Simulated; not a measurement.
Results of HSE06 (PAW) for fcc Rh.

An unreconstructed slab of the (110) face, at its r²SCAN geometry and not relaxed further under HSE06 (forces of up to 0.27 eV/Å remain), run without spin polarisation, has 8 atoms, two equal faces of 10.219 Å² each and an energy of -51234.0396 eV. A bulk cell of 2 atoms with the same orientation and in-plane k mesh has -12809.3417 eV. Energies are extrapolated to zero smearing.

Numerical settings: plane-wave cutoff 500 eV, 8×10×1 k mesh (along the axes of the cell as run), Fermi–Dirac smearing 0.1 eV, scalar-relativistic PAW data made under PBE.

Worked out: γ = (E_slab − N E_bulk per atom)/2A = [-51234.0396 − 8 × (-12809.3417/2)]/(2 × 10.219) = 0.1628 eV/Å². With 16.022 J/m² per eV/Å² this is 2.61 J/m², or 1.66 eV per surface cell and face.

Note: exact exchange on metals is sensitive to the k mesh and can open a false gap; the run warned that the count of filled bands differs between k points; the run warned that its SCF threshold was loose for the stress; the run warned that its exchange threshold was loose for the stress.
